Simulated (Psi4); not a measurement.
**C2HF (fluoroacetylene) at B3LYP/def2-TZVP (density fitting with def2-universal-jkfit, sweep point 3)**

What is the vertical ionisation energy of C2HF (fluoroacetylene) at B3LYP/def2-TZVP (density fitting with def2-universal-jkfit, sweep point 3)? 

The results are computed with Psi4 1.11.

2 further runs of the same task are left out: 2 set aside as unsound or not needed.

### 1 The structure to begin with

C2HF has 4 atoms, charge 0, and is taken as a singlet. As SMILES, `C#CF`. The shape is that of a PBE0-D4/def2-TZVP optimisation.

Bond lengths: C1–C2 1.192 Å, C2–F3 1.270 Å, C1–H4 1.063 Å. Angles: C1–C2–F3 180.0°, C2–C1–H4 180.0°.

### 2 The energy at B3LYP/def2-TZVP (density fitting with def2-universal-jkfit, sweep point 3)

job.dat

```
memory 1600 MB

molecule geom {
  C     -0.361030     0.453110    -0.290220
  C      0.303270    -0.380840     0.243810
  F      1.010600    -1.269010     0.812300
  H     -0.952830     1.196740    -0.765890
  symmetry c1
}

set basis def2-TZVP
set puream true
set scf_type df
set dft_radial_points 99
set dft_spherical_points 590
set df_basis_scf def2-universal-jkfit

energy("b3lyp")
print_variables()
```

Command:

```bash
$ psi4 -n 1 job.dat job.out
```

job.out (excerpt; [...] marks lines left out):

```text
[...]
  Running in c1 symmetry.
[...]
  Nuclear repulsion =   55.832094169203366
[...]
  Multiplicity = 1
[...]
  Nalpha       = 11
  Nbeta        = 11
[...]
    Number of basis functions: 99
[...]
   @DF-RKS iter   1:  -176.37716704024561   -2.15009e-01   7.28610e-03 ADIIS/DIIS
[...]
   @DF-RKS iter   8:  -176.62172837255571   -4.84795e-09   2.55084e-07 DIIS
[...]
    Orbital Energies [Eh]
    ---------------------
    Doubly Occupied:
       1A    -24.769363     2A    -10.270847     3A    -10.186195
       4A     -1.312160     5A     -0.776128     6A     -0.646356
       7A     -0.537113     8A     -0.533252     9A     -0.533251
      10A     -0.296369    11A     -0.296369
[...]
  @DF-RKS Final Energy:  -176.62172837255571
   => Energetics <=
    Nuclear Repulsion Energy =             55.8320941692033657
    One-Electron Energy =                -352.0324621087322612
    Two-Electron Energy =                 137.0608508853909484
    DFT Exchange-Correlation Energy =     -17.4822113184177361
    Empirical Dispersion Energy =           0.0000000000000000
    VV10 Nonlocal Energy =                  0.0000000000000000
    Total Energy =                       -176.6217283725557081
[...]
 Multipole Moments:
 ------------------------------------------------------------------------------------
     Multipole            Electronic (a.u.)      Nuclear  (a.u.)        Total (a.u.)
 ------------------------------------------------------------------------------------
 L = 1.  Multiply by 2.5417464519 to convert [e a0] to [Debye]
 Dipole X            :          1.7224713           -1.8442565           -0.1217851
 Dipole Y            :         -2.1629107            2.3160865            0.1531757
 Dipole Z            :          1.3845243           -1.4823992           -0.0978749
 Magnitude           :                                                    0.2188011
[...]
```

Wall time 10 s (1 thread of AMD EPYC 7R43 (Zen 3), shared host); peak memory 0.76 GiB.

### 3 The doublet cation, same level

input.dat

```
memory 1.6 GB

molecule {
  1 2
  C     -0.361030     0.453110    -0.290220
  C      0.303270    -0.380840     0.243810
  F      1.010600    -1.269010     0.812300
  H     -0.952830     1.196740    -0.765890
  symmetry c1
}

set {
  basis def2-TZVP
  reference uks
  puream true
  scf_type df
  dft_radial_points 99
  dft_spherical_points 590
  df_basis_scf def2-universal-jkfit
  maxiter 100
}

energy('b3lyp')
print_variables()
```

Command:

```bash
$ psi4 -n 1 input.dat output.dat
```

output.dat (excerpt; [...] marks lines left out):

```text
[...]
  Running in c1 symmetry.
[...]
  Nuclear repulsion =   55.832094169203366
[...]
  Multiplicity = 2
[...]
  Nalpha       = 11
  Nbeta        = 10
[...]
    Number of basis functions: 99
[...]
   @DF-UKS iter   1:  -176.06030220111012    1.01856e-01   5.65306e-03 ADIIS/DIIS
[...]
   @DF-UKS iter   9:  -176.20899301916074   -4.32190e-08   8.15930e-07 DIIS
[...]
   @S^2 Observed:                7.519426103E-01
[...]
    Orbital Energies [Eh]
    ---------------------
    Alpha Occupied:
       1A    -25.095281     2A    -10.651568     3A    -10.571026
       4A     -1.624157     5A     -1.160324     6A     -0.955179
       7A     -0.862461     8A     -0.852121     9A     -0.835795
      10A     -0.670343    11A     -0.637381
    Alpha Virtual:
      12A     -0.293880    13A     -0.268105    14A     -0.252716
      15A     -0.155800    16A     -0.088658    17A     -0.043996
      18A     -0.034312    19A     -0.002806    20A      0.053807
      21A      0.062709    22A      0.085543    23A      0.153152
      24A      0.250456    25A      0.250752    26A      0.304765
[...]
  @DF-UKS Final Energy:  -176.20899301916074
   => Energetics <=
    Nuclear Repulsion Energy =             55.8320941692033657
    One-Electron Energy =                -344.6917573205064400
    Two-Electron Energy =                 129.8532235738022393
    DFT Exchange-Correlation Energy =     -17.2025534416598873
    Empirical Dispersion Energy =           0.0000000000000000
    VV10 Nonlocal Energy =                  0.0000000000000000
    Total Energy =                       -176.2089930191607436
[...]
 Multipole Moments:
 ------------------------------------------------------------------------------------
     Multipole            Electronic (a.u.)      Nuclear  (a.u.)        Total (a.u.)
 ------------------------------------------------------------------------------------
 L = 1.  Multiply by 2.5417464519 to convert [e a0] to [Debye]
 Dipole X            :          1.0168342           -1.8442565           -0.8274222
 Dipole Y            :         -1.2769451            2.3160865            1.0391414
 Dipole Z            :          0.8173722           -1.4823992           -0.6650269
 Magnitude           :                                                    1.4854976
[...]
```

Run time: 17 s. Hardware: 1 thread of AMD EPYC 7R43 (Zen 3), shared host; peak memory 0.77 GiB.

### 4 Summary of results

Level: B3LYP/def2-TZVP (density fitting with def2-universal-jkfit, sweep point 3).

| quantity | value |
| --- | --- |
| singlet C2HF: total energy | -176.62173 Eh |
| singlet C2HF: dipole moment | 0.56 D |
| singlet C2HF: HOMO energy | -8.06 eV |
| singlet C2HF: LUMO energy | 0.89 eV |
| singlet C2HF: HOMO–LUMO gap | 8.96 eV |
| doublet cation: total energy | -176.20899 Eh |
| doublet cation: HOMO energy (highest over α and β) | -17.05 eV |
| doublet cation: LUMO energy (lowest over α and β) | -14.43 eV |
| doublet cation: ⟨S²⟩ | 0.752 |
| vertical ionisation energy (to the doublet cation) | 11.231 eV |

In words: The vertical ionisation energy comes to 11.23 eV (259 kcal/mol). −ε(HOMO) before ionisation, 8.06 eV, is 3.17 eV below this ionisation energy.
